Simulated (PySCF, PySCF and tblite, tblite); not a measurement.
# ethylene glycol (C₂H₆O₂): conformers and averaged spectra, part 2 of 4

PySCF and tblite. Atoms count from 0. The steps go on from the part before.

## (8) Shieldings, conformer 3: B97-2/pcSseg-1 in chloroform

What the job is given:

```
{"job": {"xc": "B97-2", "basis": "pcSseg-1", "solvent": "chloroform", "kind": "nmr", "pop": false}, "charge": 0, "multiplicity": 1}
O     -1.809871    -0.117854    -0.358419
C     -0.539234     0.480304    -0.316002
C      0.540964    -0.479750     0.204038
O      1.811269     0.118966     0.248207
H     -2.063360    -0.379356     0.533781
H     -0.315652     0.768892    -1.347451
H     -0.545986     1.387591     0.304724
H      0.548649    -1.386484    -0.417435
H      0.316578    -0.769320     1.235042
H      2.065526     0.381663    -0.643411
```

Output:

```text
coarse grid: 8064 points
cycle   1  E = -229.9959283900  dE =  3.930e-01  |g| = 8.082e-01  |ddm| = 2.548e+00
cycle   2  E = -229.8961805700  dE =  9.975e-02  |g| = 1.110e+00  |ddm| = 1.214e+00
cycle   3  E = -230.1089006841  dE = -2.127e-01  |g| = 6.330e-02  |ddm| = 7.564e-01
cycle   4  E = -230.1096188073  dE = -7.181e-04  |g| = 2.601e-02  |ddm| = 5.678e-02
cycle   5  E = -230.1097801063  dE = -1.613e-04  |g| = 3.932e-03  |ddm| = 2.182e-02
cycle   6  E = -230.1097832461  dE = -3.140e-06  |g| = 2.025e-04  |ddm| = 2.685e-03
final grid: 77064 points
cycle   7  E = -230.1548646753  dE = -3.915e-05  |g| = 4.852e-03  |ddm| = 1.717e-02
cycle   8  E = -230.1548606375  dE =  4.038e-06  |g| = 6.876e-03  |ddm| = 6.523e-03
cycle   9  E = -230.1548686274  dE = -7.990e-06  |g| = 1.469e-04  |ddm| = 3.766e-03
cycle  10  E = -230.1548686321  dE = -4.700e-09  |g| = 3.602e-05  |ddm| = 1.565e-04
cycle  11  E = -230.1548686324  dE = -2.377e-10  |g| = 9.676e-06  |ddm| = 3.453e-05
converged SCF energy = -230.1548686324

GIAO shielding tensors (ppm)
atom      isotropic    diamagn.    paramagn.     s11        s22        s33       span
  0 O      313.811     388.528     -74.717    284.474    298.034    358.924     74.450
  1 C      117.096     244.853    -127.756     85.749    106.375    159.165     73.416
  2 C      117.101     244.739    -127.638     85.769    106.358    159.175     73.406
  3 O      313.823     388.510     -74.687    284.609    298.070    358.791     74.181
  4 H       31.095      31.559      -0.464     22.120     28.004     43.160     21.040
  5 H       28.128      29.882      -1.754     24.566     28.364     31.453      6.888
  6 H       27.757      29.987      -2.230     23.874     27.986     31.410      7.537
  7 H       27.755      29.921      -2.166     23.875     27.982     31.409      7.534
  8 H       28.130      29.962      -1.832     24.565     28.367     31.457      6.892
  9 H       31.094      31.457      -0.363     22.120     28.000     43.162     21.042
```

It took 4.4 s on 1 thread of Arm Neoverse V1, shared host; peak memory 0.49 GiB.

This run: HOMO -7.22 eV, LUMO 1.50 eV; dipole 0.00 D.

## (9) Single-point energy, conformer 3: r2SCAN/def2-TZVP in chloroform

The job, as its differences from that of step 8:

```diff
@@ -1,2 +1,2 @@
-{"job": {"xc": "B97-2", "basis": "pcSseg-1", "solvent": "chloroform", "kind": "nmr", "pop": false}, "charge": 0, "multiplicity": 1}
+{"job": {"xc": "r2SCAN", "basis": "def2-TZVP", "solvent": "chloroform", "kind": "sp"}, "charge": 0, "multiplicity": 1}
 O     -1.809871    -0.117854    -0.358419
```

Output:

```text
coarse grid: 35552 points
cycle   1  E = -230.0937213545  dE =  3.539e-01  |g| = 8.760e-01  |ddm| = 2.155e+00
cycle   2  E = -229.8489855401  dE =  2.447e-01  |g| = 1.462e+00  |ddm| = 1.748e+00
cycle   3  E = -230.2269084848  dE = -3.779e-01  |g| = 9.500e-02  |ddm| = 1.244e+00
cycle   4  E = -230.2283831338  dE = -1.475e-03  |g| = 4.656e-02  |ddm| = 8.403e-02
cycle   5  E = -230.2289002522  dE = -5.171e-04  |g| = 6.630e-03  |ddm| = 3.726e-02
cycle   6  E = -230.2289088119  dE = -8.560e-06  |g| = 8.293e-04  |ddm| = 4.922e-03
final grid: 77064 points
cycle   7  E = -230.2296761659  dE = -4.896e-07  |g| = 3.439e-03  |ddm| = 5.181e-03
cycle   8  E = -230.2296726687  dE =  3.497e-06  |g| = 5.694e-03  |ddm| = 5.281e-03
cycle   9  E = -230.2296779901  dE = -5.321e-06  |g| = 2.888e-04  |ddm| = 3.371e-03
cycle  10  E = -230.2296780066  dE = -1.649e-08  |g| = 8.938e-05  |ddm| = 2.272e-04
cycle  11  E = -230.2296780085  dE = -1.920e-09  |g| = 1.994e-06  |ddm| = 7.091e-05
cycle  12  E = -230.2296780085  dE = -5.116e-13  |g| = 4.920e-07  |ddm| = 2.214e-06
converged SCF energy = -230.2296780085
```

Run time: 9.5 s. Hardware: 1 thread of Arm Neoverse V1, shared host; peak memory 0.59 GiB.

Key values: HOMO -6.26 eV, LUMO 1.00 eV; dipole 0.00 D.

## (10) Shieldings, conformer 4: B97-2/pcSseg-1 in chloroform

What the job is given:

```
{"job": {"xc": "B97-2", "basis": "pcSseg-1", "solvent": "chloroform", "kind": "nmr", "pop": false}, "charge": 0, "multiplicity": 1}
O      1.710197    -0.568816     0.407085
C      0.696843     0.040137    -0.350154
C     -0.706813    -0.263507     0.191835
O     -1.720828     0.298488    -0.600188
H      1.638929    -0.278587     1.323668
H      0.843069     1.132646    -0.391084
H      0.795179    -0.359034    -1.361882
H     -0.781750     0.093739     1.232665
H     -0.880361    -1.341678     0.183964
H     -1.585582     1.251268    -0.658435
```

Output:

```text
coarse grid: 8064 points
cycle   1  E = -229.9944082817  dE =  3.950e-01  |g| = 8.101e-01  |ddm| = 2.550e+00
cycle   2  E = -229.8928987308  dE =  1.015e-01  |g| = 1.116e+00  |ddm| = 1.217e+00
cycle   3  E = -230.1081398307  dE = -2.152e-01  |g| = 6.284e-02  |ddm| = 7.571e-01
cycle   4  E = -230.1088438675  dE = -7.040e-04  |g| = 2.603e-02  |ddm| = 5.661e-02
cycle   5  E = -230.1090054733  dE = -1.616e-04  |g| = 3.979e-03  |ddm| = 2.189e-02
cycle   6  E = -230.1090086758  dE = -3.203e-06  |g| = 2.738e-04  |ddm| = 2.757e-03
final grid: 77064 points
cycle   7  E = -230.1544180306  dE = -3.939e-05  |g| = 5.527e-03  |ddm| = 1.872e-02
cycle   8  E = -230.1544125476  dE =  5.483e-06  |g| = 7.954e-03  |ddm| = 7.432e-03
cycle   9  E = -230.1544232642  dE = -1.072e-05  |g| = 1.151e-04  |ddm| = 4.320e-03
cycle  10  E = -230.1544232674  dE = -3.217e-09  |g| = 3.503e-05  |ddm| = 1.563e-04
cycle  11  E = -230.1544232676  dE = -2.324e-10  |g| = 1.154e-05  |ddm| = 3.848e-05
converged SCF energy = -230.1544232676

GIAO shielding tensors (ppm)
atom      isotropic    diamagn.    paramagn.     s11        s22        s33       span
  0 O      313.964     388.512     -74.547    286.221    297.545    358.127     71.906
  1 C      117.052     245.042    -127.990     86.049    106.247    158.859     72.810
  2 C      117.081     245.063    -127.982     86.164    106.247    158.833     72.669
  3 O      313.951     388.518     -74.567    286.128    297.511    358.214     72.087
  4 H       31.103      31.769      -0.666     22.187     28.177     42.944     20.757
  5 H       27.939      30.546      -2.607     23.853     28.196     31.767      7.914
  6 H       27.906      29.382      -1.477     24.529     28.082     31.106      6.577
  7 H       27.937      30.548      -2.611     23.855     28.183     31.772      7.917
  8 H       27.906      29.384      -1.479     24.533     28.073     31.112      6.579
  9 H       31.106      31.768      -0.661     22.190     28.185     42.944     20.754
```

Wall time 4.4 s (1 thread of Arm Neoverse V1, shared host); peak memory 0.49 GiB.

This run: HOMO -7.27 eV, LUMO 1.59 eV; dipole 2.64 D.

## (11) Single-point energy, conformer 4: r2SCAN/def2-TZVP in chloroform

The job, as its differences from that of step 10:

```diff
@@ -1,2 +1,2 @@
-{"job": {"xc": "B97-2", "basis": "pcSseg-1", "solvent": "chloroform", "kind": "nmr", "pop": false}, "charge": 0, "multiplicity": 1}
+{"job": {"xc": "r2SCAN", "basis": "def2-TZVP", "solvent": "chloroform", "kind": "sp"}, "charge": 0, "multiplicity": 1}
 O      1.710197    -0.568816     0.407085
```

Output:

```text
coarse grid: 35552 points
cycle   1  E = -230.0925449783  dE =  3.566e-01  |g| = 8.780e-01  |ddm| = 2.154e+00
cycle   2  E = -229.8426946907  dE =  2.499e-01  |g| = 1.471e+00  |ddm| = 1.741e+00
cycle   3  E = -230.2265725597  dE = -3.839e-01  |g| = 9.444e-02  |ddm| = 1.239e+00
cycle   4  E = -230.2280118607  dE = -1.439e-03  |g| = 4.705e-02  |ddm| = 8.430e-02
cycle   5  E = -230.2285406197  dE = -5.288e-04  |g| = 6.637e-03  |ddm| = 3.761e-02
cycle   6  E = -230.2285491538  dE = -8.534e-06  |g| = 8.672e-04  |ddm| = 5.051e-03
final grid: 77064 points
cycle   7  E = -230.2293858681  dE = -4.525e-07  |g| = 3.486e-03  |ddm| = 5.301e-03
cycle   8  E = -230.2293822142  dE =  3.654e-06  |g| = 5.802e-03  |ddm| = 5.309e-03
cycle   9  E = -230.2293877516  dE = -5.537e-06  |g| = 2.831e-04  |ddm| = 3.396e-03
cycle  10  E = -230.2293877674  dE = -1.581e-08  |g| = 8.952e-05  |ddm| = 2.248e-04
cycle  11  E = -230.2293877693  dE = -1.919e-09  |g| = 4.095e-06  |ddm| = 7.154e-05
cycle  12  E = -230.2293877693  dE = -4.945e-12  |g| = 7.304e-07  |ddm| = 5.414e-06
converged SCF energy = -230.2293877693
```

It took 9.3 s on 1 thread of Arm Neoverse V1, shared host; peak memory 0.6 GiB.

In short: HOMO -6.31 eV, LUMO 1.04 eV; dipole 2.62 D.

## (12) Shieldings, conformer 5: B97-2/pcSseg-1 in chloroform

What the job is given:

```
{"job": {"xc": "B97-2", "basis": "pcSseg-1", "solvent": "chloroform", "kind": "nmr", "pop": false}, "charge": 0, "multiplicity": 1}
O      1.190163     1.085587    -0.057429
C      0.742084    -0.153923     0.442746
C     -0.517756    -0.648619    -0.286904
O     -1.568997     0.288350    -0.221248
H      0.558169     1.764130     0.207523
H      1.556414    -0.862065     0.280609
H      0.538658    -0.082196     1.518478
H     -0.884625    -1.554925     0.197601
H     -0.271148    -0.875770    -1.331580
H     -1.334079     1.044085    -0.772324
```

Output:

```text
coarse grid: 8064 points
cycle   1  E = -229.9935204283  dE =  3.904e-01  |g| = 8.179e-01  |ddm| = 2.541e+00
cycle   2  E = -229.8790882055  dE =  1.144e-01  |g| = 1.150e+00  |ddm| = 1.253e+00
cycle   3  E = -230.1096155807  dE = -2.305e-01  |g| = 6.751e-02  |ddm| = 8.056e-01
cycle   4  E = -230.1104589064  dE = -8.433e-04  |g| = 2.483e-02  |ddm| = 5.863e-02
cycle   5  E = -230.1106036789  dE = -1.448e-04  |g| = 5.457e-03  |ddm| = 2.186e-02
cycle   6  E = -230.1106099389  dE = -6.260e-06  |g| = 3.559e-04  |ddm| = 4.108e-03
final grid: 77064 points
cycle   7  E = -230.1559080989  dE = -3.777e-05  |g| = 5.221e-03  |ddm| = 1.750e-02
cycle   8  E = -230.1559029036  dE =  5.195e-06  |g| = 7.610e-03  |ddm| = 7.205e-03
cycle   9  E = -230.1559127669  dE = -9.863e-06  |g| = 1.285e-04  |ddm| = 4.201e-03
cycle  10  E = -230.1559127699  dE = -2.936e-09  |g| = 7.317e-05  |ddm| = 1.734e-04
cycle  11  E = -230.1559127710  dE = -1.166e-09  |g| = 1.551e-05  |ddm| = 6.444e-05
cycle  12  E = -230.1559127711  dE = -5.662e-11  |g| = 2.039e-06  |ddm| = 1.260e-05
converged SCF energy = -230.1559127711

GIAO shielding tensors (ppm)
atom      isotropic    diamagn.    paramagn.     s11        s22        s33       span
  0 O      322.510     389.942     -67.433    292.599    324.295    350.635     58.035
  1 C      118.309     244.267    -125.958     94.577    113.447    146.903     52.326
  2 C      118.317     244.260    -125.942     94.583    113.447    146.921     52.338
  3 O      322.547     389.953     -67.406    292.659    324.337    350.645     57.986
  4 H       30.145      32.547      -2.402     20.939     27.653     41.844     20.905
  5 H       28.162      29.229      -1.068     24.136     27.670     32.678      8.542
  6 H       27.762      29.663      -1.901     22.829     27.034     33.423     10.594
  7 H       28.164      29.233      -1.069     24.139     27.673     32.681      8.542
  8 H       27.762      29.655      -1.893     22.829     27.033     33.422     10.594
  9 H       30.143      32.545      -2.403     20.934     27.650     41.844     20.909
```

Run time: 4.7 s. Hardware: 1 thread of Arm Neoverse V1, shared host; peak memory 0.5 GiB.

Key values: HOMO -7.21 eV, LUMO 1.28 eV; dipole 0.01 D.

## (13) Single-point energy, conformer 5: r2SCAN/def2-TZVP in chloroform

The job, as its differences from that of step 12:

```diff
@@ -1,2 +1,2 @@
-{"job": {"xc": "B97-2", "basis": "pcSseg-1", "solvent": "chloroform", "kind": "nmr", "pop": false}, "charge": 0, "multiplicity": 1}
+{"job": {"xc": "r2SCAN", "basis": "def2-TZVP", "solvent": "chloroform", "kind": "sp"}, "charge": 0, "multiplicity": 1}
 O      1.190163     1.085587    -0.057429
```

Output:

```text
coarse grid: 35552 points
cycle   1  E = -230.0927438673  dE =  3.510e-01  |g| = 8.839e-01  |ddm| = 2.157e+00
cycle   2  E = -229.8164791284  dE =  2.763e-01  |g| = 1.516e+00  |ddm| = 1.840e+00
cycle   3  E = -230.2282665693  dE = -4.118e-01  |g| = 1.047e-01  |ddm| = 1.386e+00
cycle   4  E = -230.2302392682  dE = -1.973e-03  |g| = 4.496e-02  |ddm| = 9.249e-02
cycle   5  E = -230.2307119909  dE = -4.727e-04  |g| = 9.865e-03  |ddm| = 3.755e-02
cycle   6  E = -230.2307327657  dE = -2.077e-05  |g| = 1.174e-03  |ddm| = 9.651e-03
cycle   7  E = -230.2307330252  dE = -2.595e-07  |g| = 2.240e-04  |ddm| = 1.225e-03
final grid: 77064 points
cycle   8  E = -230.2314820441  dE = -1.170e-06  |g| = 2.454e-03  |ddm| = 4.612e-03
cycle   9  E = -230.2314801964  dE =  1.848e-06  |g| = 4.068e-03  |ddm| = 3.971e-03
cycle  10  E = -230.2314829448  dE = -2.748e-06  |g| = 2.435e-04  |ddm| = 2.562e-03
cycle  11  E = -230.2314829547  dE = -9.939e-09  |g| = 9.638e-05  |ddm| = 1.941e-04
cycle  12  E = -230.2314829570  dE = -2.236e-09  |g| = 5.601e-06  |ddm| = 7.817e-05
cycle  13  E = -230.2314829570  dE = -6.253e-12  |g| = 8.649e-07  |ddm| = 5.985e-06
converged SCF energy = -230.2314829570
```

Wall time 11 s (1 thread of Arm Neoverse V1, shared host); peak memory 0.61 GiB.

In short: HOMO -6.27 eV, LUMO 0.74 eV; dipole 0.12 D.

## (14) Shieldings, conformer 6: B97-2/pcSseg-1 in chloroform

What the job is given:

```
{"job": {"xc": "B97-2", "basis": "pcSseg-1", "solvent": "chloroform", "kind": "nmr", "pop": false}, "charge": 0, "multiplicity": 1}
O     -1.716368     0.154942    -0.667472
C     -0.512870    -0.402641    -0.193417
C      0.592940     0.641873    -0.373954
O      1.855473     0.159119     0.007087
H     -2.436582    -0.463138    -0.505864
H     -0.589180    -0.673187     0.868480
H     -0.254717    -1.310439    -0.763791
H      0.388655     1.501206     0.266842
H      0.588629     0.979341    -1.418862
H      2.092904    -0.582422    -0.561190
```

Output:

```text
coarse grid: 8064 points
cycle   1  E = -229.9950979228  dE =  3.927e-01  |g| = 8.092e-01  |ddm| = 2.551e+00
cycle   2  E = -229.8956645542  dE =  9.943e-02  |g| = 1.110e+00  |ddm| = 1.253e+00
cycle   3  E = -230.1086125261  dE = -2.129e-01  |g| = 5.945e-02  |ddm| = 7.806e-01
cycle   4  E = -230.1092193076  dE = -6.068e-04  |g| = 2.531e-02  |ddm| = 5.222e-02
cycle   5  E = -230.1093707599  dE = -1.515e-04  |g| = 4.144e-03  |ddm| = 2.094e-02
cycle   6  E = -230.1093742252  dE = -3.465e-06  |g| = 6.891e-04  |ddm| = 2.896e-03
final grid: 77064 points
cycle   7  E = -230.1540157816  dE = -3.835e-05  |g| = 5.024e-03  |ddm| = 1.803e-02
cycle   8  E = -230.1540113900  dE =  4.392e-06  |g| = 7.158e-03  |ddm| = 6.730e-03
cycle   9  E = -230.1540201175  dE = -8.727e-06  |g| = 1.303e-04  |ddm| = 3.931e-03
cycle  10  E = -230.1540201197  dE = -2.191e-09  |g| = 9.452e-05  |ddm| = 1.788e-04
cycle  11  E = -230.1540201216  dE = -1.871e-09  |g| = 1.644e-05  |ddm| = 7.484e-05
cycle  12  E = -230.1540201216  dE = -4.229e-11  |g| = 7.374e-06  |ddm| = 1.471e-05
converged SCF energy = -230.1540201216

GIAO shielding tensors (ppm)
atom      isotropic    diamagn.    paramagn.     s11        s22        s33       span
  0 O      318.387     387.387     -68.999    281.328    288.239    385.595    104.266
  1 C      116.734     244.958    -128.225     91.682    100.260    158.259     66.576
  2 C      118.978     242.840    -123.862     87.725    108.221    160.987     73.261
  3 O      315.661     388.407     -72.747    285.098    296.504    365.381     80.283
  4 H       30.619      30.142       0.478     21.076     26.605     44.177     23.101
  5 H       27.613      30.391      -2.778     24.120     27.639     31.080      6.960
  6 H       27.879      30.412      -2.533     24.019     27.970     31.648      7.629
  7 H       27.869      28.872      -1.003     24.251     28.058     31.296      7.045
  8 H       27.803      29.066      -1.262     23.666     28.144     31.599      7.933
  9 H       31.081      31.215      -0.134     22.073     28.019     43.151     21.078
```

Run time: 4.9 s. Hardware: 1 thread of Arm Neoverse V1, shared host; peak memory 0.49 GiB.

In short: HOMO -7.58 eV, LUMO 1.55 eV; dipole 2.72 D.

## (15) Single-point energy, conformer 6: r2SCAN/def2-TZVP in chloroform

The job, as its differences from that of step 14:

```diff
@@ -1,2 +1,2 @@
-{"job": {"xc": "B97-2", "basis": "pcSseg-1", "solvent": "chloroform", "kind": "nmr", "pop": false}, "charge": 0, "multiplicity": 1}
+{"job": {"xc": "r2SCAN", "basis": "def2-TZVP", "solvent": "chloroform", "kind": "sp"}, "charge": 0, "multiplicity": 1}
 O     -1.716368     0.154942    -0.667472
```

Output:

```text
coarse grid: 35552 points
cycle   1  E = -230.0926459543  dE =  3.542e-01  |g| = 8.774e-01  |ddm| = 2.144e+00
cycle   2  E = -229.8430959193  dE =  2.496e-01  |g| = 1.469e+00  |ddm| = 2.009e+00
cycle   3  E = -230.2266099258  dE = -3.835e-01  |g| = 8.949e-02  |ddm| = 1.459e+00
cycle   4  E = -230.2278458181  dE = -1.236e-03  |g| = 4.633e-02  |ddm| = 7.797e-02
cycle   5  E = -230.2283548310  dE = -5.090e-04  |g| = 6.657e-03  |ddm| = 3.580e-02
cycle   6  E = -230.2283635544  dE = -8.723e-06  |g| = 9.400e-04  |ddm| = 4.638e-03
final grid: 77064 points
cycle   7  E = -230.2291758188  dE = -4.453e-07  |g| = 3.504e-03  |ddm| = 5.770e-03
cycle   8  E = -230.2291721109  dE =  3.708e-06  |g| = 5.838e-03  |ddm| = 5.716e-03
cycle   9  E = -230.2291777204  dE = -5.609e-06  |g| = 2.601e-04  |ddm| = 3.646e-03
cycle  10  E = -230.2291777331  dE = -1.276e-08  |g| = 9.435e-05  |ddm| = 2.117e-04
cycle  11  E = -230.2291777352  dE = -2.094e-09  |g| = 1.106e-05  |ddm| = 7.761e-05
cycle  12  E = -230.2291777353  dE = -1.762e-11  |g| = 3.889e-06  |ddm| = 9.715e-06
converged SCF energy = -230.2291777353
```

Wall time 9.5 s (1 thread of Arm Neoverse V1, shared host); peak memory 0.6 GiB.

In short: HOMO -6.61 eV, LUMO 1.03 eV; dipole 2.71 D.

## (16) Couplings, conformer 1: B3LYP/pcJ-1

What the job is given:

```
{"job": {"xc": "B3LYP", "basis": "pcJ-1", "kind": "j"}, "charge": 0, "multiplicity": 1}
O      1.644382    -0.045256     0.441555
C      0.602901     0.587015    -0.255451
C     -0.587238    -0.356744    -0.449564
O     -1.089710    -0.793022     0.794021
H      1.238647    -0.609940     1.113864
H      0.268601     1.484111     0.293426
H      1.004364     0.899398    -1.221472
H     -0.261309    -1.262194    -0.965805
H     -1.366534     0.135823    -1.045059
H     -1.445221    -0.034537     1.271957
```

Output:

```text
coarse grid: 8064 points
cycle   1  E = -230.0800255758  dE =  4.050e-01  |g| = 8.920e-01  |ddm| = 2.247e+00
cycle   2  E = -229.8909881861  dE =  1.890e-01  |g| = 1.378e+00  |ddm| = 1.620e+00
cycle   3  E = -230.2152871013  dE = -3.243e-01  |g| = 8.292e-02  |ddm| = 1.089e+00
cycle   4  E = -230.2164055545  dE = -1.118e-03  |g| = 3.753e-02  |ddm| = 7.631e-02
cycle   5  E = -230.2167257343  dE = -3.202e-04  |g| = 7.929e-03  |ddm| = 3.094e-02
cycle   6  E = -230.2167383892  dE = -1.265e-05  |g| = 7.699e-04  |ddm| = 6.142e-03
cycle   7  E = -230.2167384766  dE = -8.734e-08  |g| = 4.318e-04  |ddm| = 8.046e-04
final grid: 77064 points
cycle   8  E = -230.2674721699  dE = -1.237e-04  |g| = 5.544e-03  |ddm| = 1.418e-02
cycle   9  E = -230.2674683581  dE =  3.812e-06  |g| = 6.762e-03  |ddm| = 7.307e-03
cycle  10  E = -230.2674776154  dE = -9.257e-06  |g| = 9.177e-04  |ddm| = 4.364e-03
cycle  11  E = -230.2674777009  dE = -8.551e-08  |g| = 5.472e-04  |ddm| = 8.986e-04
cycle  12  E = -230.2674777558  dE = -5.488e-08  |g| = 2.260e-05  |ddm| = 3.788e-04
cycle  13  E = -230.2674777559  dE = -7.282e-11  |g| = 7.785e-06  |ddm| = 2.181e-05
converged SCF energy = -230.2674777559

Indirect spin-spin couplings (Hz)
  i      j    bonds     total        FC       PSO       DSO        SD
  0 O    1 C    1     21.110    21.754    -0.548    -0.097         -
  0 O    2 C    2     -0.772    -0.936     0.154     0.010         -
  0 O    4 H    1    -72.229   -60.313   -11.566    -0.350         -
  0 O    5 H    2     -4.771    -4.255    -0.695     0.179         -
  0 O    6 H    2    -13.109   -12.514    -0.729     0.134         -
  0 O    7 H    3     -1.316    -1.181    -0.171     0.036         -
  0 O    8 H    3     -1.616    -1.756    -0.162     0.301         -
  1 C    2 C    1     35.230    35.959    -0.969     0.241         -
  1 C    3 O    2     -0.430    -0.823     0.387     0.007         -
  1 C    4 H    2     -2.807    -2.983     0.674    -0.499         -
  1 C    5 H    1    142.320   141.198     0.139     0.984         -
  1 C    6 H    1    149.644   148.644     0.064     0.937         -
  1 C    7 H    2     -4.054    -3.950    -0.008    -0.095         -
  1 C    8 H    2      5.156     5.291    -0.048    -0.086         -
  1 C    9 H    3      0.508     0.401     0.127    -0.019         -
  2 C    3 O    1     19.864    20.907    -0.946    -0.098         -
  2 C    4 H    3      4.187     4.262    -0.265     0.190         -
  2 C    5 H    2     -2.351    -2.217    -0.051    -0.083         -
  2 C    6 H    2      1.460     1.560    -0.007    -0.093         -
  2 C    7 H    1    152.930   152.013    -0.047     0.965         -
  2 C    8 H    1    142.116   141.043     0.138     0.935         -
  2 C    9 H    2     -2.360    -2.523     0.739    -0.576         -
  3 O    4 H    4      0.843     0.805     0.322    -0.284         -
  3 O    5 H    3     -3.266    -3.024    -0.298     0.056         -
  3 O    6 H    3     -2.956    -3.165    -0.091     0.300         -
  3 O    7 H    2    -16.240   -15.559    -0.783     0.102         -
  3 O    8 H    2     -2.672    -2.264    -0.616     0.208         -
  3 O    9 H    1    -70.294   -57.525   -12.443    -0.326         -
  4 H    5 H    3     -0.887    -0.674     1.557    -1.771         -
  4 H    6 H    3     14.569    14.682     4.313    -4.426         -
  4 H    7 H    4     -0.479    -0.347    -0.424     0.292         -
  4 H    8 H    4     -0.680    -0.484     1.886    -2.083         -
  5 H    6 H    2    -11.451   -11.502     2.247    -2.196         -
  5 H    7 H    3     11.697    11.857     2.741    -2.902         -
  5 H    8 H    3      2.020     2.077     0.341    -0.398         -
  6 H    7 H    3      2.545     2.603     0.399    -0.457         -
  6 H    8 H    3      1.031     1.100     0.288    -0.357         -
  6 H    9 H    4     -0.940    -0.785     1.813    -1.968         -
  7 H    8 H    2    -12.035   -12.073     2.312    -2.274         -
  7 H    9 H    3     16.836    16.926     4.546    -4.636         -
  8 H    9 H    3      2.077     2.246     0.749    -0.918         -
```

Run time: 14 s. Hardware: 1 thread of Arm Neoverse V1, shared host; peak memory 0.76 GiB.

Key values: HOMO -7.34 eV, LUMO 0.72 eV; dipole 2.22 D.

[end of part 2 of 4]
